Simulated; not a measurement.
Born–Oppenheimer molecular dynamics of CH₈OSi (11 atoms, charge 0, multiplicity 1). It starts at the highest image of a converged band. Of that band: Neighbouring images differ by up to 4.1 eV, so the band resolves the path poorly. A vibrational analysis at the climbing image gives 2 clearly imaginary modes (1937i, 170i cm⁻¹): a point of higher order. A lower path may pass nearby, or the ends, which weren't checked, may share the extra mode.

Theory: RHF/6-31G* in the program.

```yaml
ensemble: NVE (velocity Verlet)
time_step: 0.5 fs
steps_asked: 200
starting_velocities_drawn_for: 300 K
seed: 7306
```

First frame:

```xyz
11
Properties=species:S:1:pos:R:3
Si -0.299 0.247 -0.041
C -0.058 0.061 2.229
H 0.316 1.058 2.432
H -0.646 -0.230 3.104
H 0.778 -0.628 2.178
H 1.111 0.676 0.116
H -0.812 1.316 -0.919
H -0.191 -1.077 -0.684
O -2.035 -0.065 0.646
H -2.452 -0.879 0.380
H -1.277 -0.126 1.552
```

**Question.** What does the run give?

**Answer.** All steps were run.

* steps done: 200
* time covered: 100 fs
* mean temperature over the second half: 3369 K
* spread of the potential energy over the second half: 10.7 meV per atom
* mean potential energy of the second half above the start: -324.7 meV per atom

The conserved energy stayed within 0.58 meV per atom of its start (net change 0.086 meV per atom), so the integration is sound. The kinetic energy rose, since the run started high on the potential surface and went downhill. It ends in pieces (CH4 + H4OSi), so much of that is their flight and rotation, not heat. A run of 0.1 ps of so small a system gives no equilibrium averages. The orbitals stay closed-shell, which can raise the energy where a bond breaks towards radicals; this wasn't checked here.

**Question.** What happens to the structure?

**Answer.** Between its relaxed ends the band would form Si1–O9, C2–H11 and break Si1–C2, O9–H11. These pairs go: Si1–O9 1.89 → 1.58 Å, C2–H11 1.41 → 1.04 Å, Si1–C2 2.29 → 8.38 Å, O9–H11 1.18 → 8.69 Å. In the last frame they stand as after the step (other bonds may differ from the relaxed reactants and products). It ends as CH4 + H4OSi. Pairs count as bonded within 1.25 times the sum of covalent radii (0.12 Å more for H–H). Another seed would give other details.

**Question.** How do temperature and energy run in time?

**Answer.** 
| time (fs) | T (K) | potential energy less start (eV) | conserved less start (meV/atom) |
| --- | --- | --- | --- |
| 0 | 300 | 0.000 | 0.00 |
| 3 | 210 | 0.106 | 0.16 |
| 6 | 392 | -0.106 | 0.15 |
| 9 | 632 | -0.385 | 0.08 |
| 12 | 1088 | -0.920 | -0.36 |
| 15 | 1189 | -1.032 | 0.19 |
| 18 | 1786 | -1.730 | -0.03 |
| 21 | 2435 | -2.488 | -0.44 |
| 24 | 2524 | -2.587 | 0.05 |
| 27 | 2923 | -3.056 | -0.47 |
| 30 | 2954 | -3.091 | -0.27 |
| 33 | 3104 | -3.261 | 0.05 |
| 36 | 3312 | -3.504 | -0.05 |
| 39 | 3267 | -3.450 | 0.20 |
| 42 | 3344 | -3.542 | -0.06 |
| 45 | 3258 | -3.441 | 0.01 |
| 48 | 3290 | -3.481 | -0.30 |
| 51 | 3326 | -3.524 | -0.32 |
| 54 | 3412 | -3.622 | -0.10 |
| 57 | 3416 | -3.625 | -0.03 |
| 60 | 3326 | -3.520 | 0.10 |
| 63 | 3347 | -3.544 | 0.02 |
| 66 | 3289 | -3.477 | 0.00 |
| 69 | 3279 | -3.466 | -0.09 |
| 72 | 3504 | -3.731 | -0.35 |
| 75 | 3532 | -3.762 | -0.24 |
| 78 | 3343 | -3.539 | 0.01 |
| 81 | 3318 | -3.512 | -0.10 |
| 84 | 3264 | -3.448 | 0.05 |
| 87 | 3255 | -3.439 | -0.04 |
| 90 | 3252 | -3.433 | 0.10 |
| 93 | 3541 | -3.773 | -0.27 |
| 96 | 3570 | -3.808 | -0.35 |
| 99 | 3275 | -3.460 | 0.07 |

The run took 110 s on 1 thread of Intel(R) Xeon(R) 6975P-C (Granite Rapids), on a shared host, peak memory 0.11 GiB.
